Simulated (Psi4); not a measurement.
# UM06-2X/def2-TZVP (ints tolerance 1e-08, sweep point 4) run of PH (SMILES [PH])

What is the vertical ionisation energy of PH at UM06-2X/def2-TZVP (ints tolerance 1e-08, sweep point 4)? 

The calculation is run with Psi4 1.11.

4 further runs of the same task are left out: 4 set aside as unsound or not needed.

## (1) The molecule

PH has 2 atoms, charge 0, and is taken as a triplet. As SMILES, `[PH]`. The coordinates come from a PBE0-D4/def2-TZVP relaxation.

Bond lengths: P1–H2 1.428 Å.

## (2) A single-point energy at UM06-2X/def2-TZVP (ints tolerance 1e-08, sweep point 4)

Contents of hp.inp:

```
memory 1600 MB

molecule {
  0 3
  P      0.000000     0.000000    -0.014610
  H      0.000000     0.000000     1.413680
  units angstrom
  symmetry c1
}

set globals {
  basis                def2-TZVP
  reference            uks
  puream               true
  scf_type             direct
  dft_radial_points    99
  dft_spherical_points 590
  ints_tolerance       1e-08
  maxiter              100
}

energy('m06-2x')
print_variables()
```

Command:

```sh
$ psi4 hp.inp hp.out -n 1
```

hp.out:

```text
[...]
  Running in c1 symmetry.
[...]
  Nuclear repulsion =    5.557455530774563
[...]
  Multiplicity = 3
[...]
  Nalpha       = 9
  Nbeta        = 7
[...]
    Number of basis functions: 43
[...]
   @DF-UKS iter   1:  -341.84601957341471   -4.28966e-01   6.23382e-03 DIIS/ADIIS
[...]
   @UKS iter  10:  -341.86000135068900   -1.45482e-08   5.24327e-07 DIIS
[...]
   @S^2 Observed:                2.006927100E+00
[...]
    Orbital Energies [Eh]
    ---------------------
    Alpha Occupied:
       1A    -78.060505     2A     -6.870097     3A     -4.992325
       4A     -4.992325     5A     -4.982147     6A     -0.695324
       7A     -0.403018     8A     -0.301855     9A     -0.301855
    Alpha Virtual:
      10A      0.069402    11A      0.204148    12A      0.281576
      13A      0.281576    14A      0.289874    15A      0.292852
      16A      0.292852    17A      0.297933    18A      0.297933
      19A      0.462119    20A      0.594440    21A      1.213424
      22A      1.213428    23A      1.214956    24A      1.219811
      25A      1.219811    26A      1.224073    27A      1.224073
[...]
  @UKS Final Energy:  -341.86000135068900
   => Energetics <=
    Nuclear Repulsion Energy =              5.5574555307745630
    One-Electron Energy =                -483.3798082755512269
    Two-Electron Energy =                 147.1028725569146332
    DFT Exchange-Correlation Energy =     -11.1405211628270369
    Empirical Dispersion Energy =           0.0000000000000000
    VV10 Nonlocal Energy =                  0.0000000000000000
    Total Energy =                       -341.8600013506890605
[...]
 Multipole Moments:
 ------------------------------------------------------------------------------------
     Multipole            Electronic (a.u.)      Nuclear  (a.u.)        Total (a.u.)
 ------------------------------------------------------------------------------------
 L = 1.  Multiply by 2.5417464519 to convert [e a0] to [Debye]
 Dipole X            :         -0.0000000            0.0000000           -0.0000000
 Dipole Y            :         -0.0000000            0.0000000           -0.0000000
 Dipole Z            :         -1.1467525            1.3381952            0.1914427
 Magnitude           :                                                    0.1914427
[...]
```

Wall time 9.6 s (1 thread of AMD EPYC 7R43 (Zen 3), shared host); peak memory 0.54 GiB.

## (3) The doublet cation, same level

Contents of job.in:

```
memory 1.6 GB

molecule mol {
  1 2
  P      0.000000     0.000000    -0.014610
  H      0.000000     0.000000     1.413680
  symmetry c1
}

set {
  reference uks
  puream true
  scf_type direct
  dft_radial_points 99
  dft_spherical_points 590
  ints_tolerance 1e-08
  maxiter 100
}

energy_value, wavefunction = energy('m06-2x/def2-TZVP', return_wfn=True)
```

Command:

```sh
$ psi4 -n 1 job.in job.out
```

job.out:

```text
[...]
  Running in c1 symmetry.
[...]
  Nuclear repulsion =    5.557455530774563
[...]
  Multiplicity = 2
[...]
  Nalpha       = 8
  Nbeta        = 7
[...]
    Number of basis functions: 43
[...]
   @DF-UKS iter   1:  -341.47148215178447   -5.44282e-02   5.23230e-03 ADIIS/DIIS
[...]
   @UKS iter   9:  -341.48900475738986   -8.14310e-09   2.78673e-07 DIIS
[...]
   @S^2 Observed:                7.537265061E-01
[...]
    Orbital Energies [Eh]
    ---------------------
    Alpha Occupied:
       1A    -78.454859     2A     -7.259629     3A     -5.380428
       4A     -5.375954     5A     -5.367782     6A     -1.013471
       7A     -0.713429     8A     -0.616674
    Alpha Virtual:
       9A     -0.436530    10A     -0.194961    11A     -0.039063
      12A      0.001055    13A      0.001329    14A      0.005668
      15A      0.012463    16A      0.031338    17A      0.040506
      18A      0.046919    19A      0.208068    20A      0.317734
      21A      0.896962    22A      0.901697    23A      0.905416
      24A      0.906108    25A      0.916663    26A      0.919674
[...]
  @UKS Final Energy:  -341.48900475738986
   => Energetics <=
    Nuclear Repulsion Energy =              5.5574555307745630
    One-Electron Energy =                -477.5331438089893368
    Two-Electron Energy =                 141.4828820458608902
    DFT Exchange-Correlation Energy =     -10.9961985250360073
    Empirical Dispersion Energy =           0.0000000000000000
    VV10 Nonlocal Energy =                  0.0000000000000000
    Total Energy =                       -341.4890047573898642
[...]
 Multipole Moments:
 ------------------------------------------------------------------------------------
     Multipole            Electronic (a.u.)      Nuclear  (a.u.)        Total (a.u.)
 ------------------------------------------------------------------------------------
 L = 1.  Multiply by 2.5417464519 to convert [e a0] to [Debye]
 Dipole X            :         -0.0000000            0.0000000           -0.0000000
 Dipole Y            :          0.0000000            0.0000000            0.0000000
 Dipole Z            :         -0.9901258            1.3381952            0.3480694
 Magnitude           :                                                    0.3480694
[...]
```

Run time: 9 s. Hardware: 1 thread of AMD EPYC 7R43 (Zen 3), shared host; peak memory 0.53 GiB.

## (4) Outcome

Level: UM06-2X/def2-TZVP (ints tolerance 1e-08, sweep point 4).

```
                                          quantity          value
                          triplet PH: total energy  -341.86000 Eh
                         triplet PH: dipole moment         0.49 D
    triplet PH: HOMO energy (highest over α and β)       -8.21 eV
     triplet PH: LUMO energy (lowest over α and β)       -2.43 eV
                                  triplet PH: ⟨S²⟩          2.007
                      doublet cation: total energy  -341.48900 Eh
doublet cation: HOMO energy (highest over α and β)      -16.78 eV
 doublet cation: LUMO energy (lowest over α and β)      -11.88 eV
                              doublet cation: ⟨S²⟩          0.754
vertical ionisation energy (to the doublet cation)      10.095 eV
```

In words: Removing an electron at fixed nuclei costs 10.10 eV (233 kcal/mol).
